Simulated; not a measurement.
## How the surface energy of the (101) face (lowest termination tried) of rutile TiO₂ moves with the method

No measured value is used here.

```tsv
level (code)	value (J/m²)
PBE	[?]
PBEsol	1.13
r²SCAN	1.24
```

Q: Fill in the missing entries.

A: 
- PBE, value (J/m²): 0.92

Computed faces are unreconstructed. Each level is taken at its own relaxed cell. The program's density-functional and Hartree–Fock values are scalar-relativistic unless marked +SOC, with PAW data made under PBE.
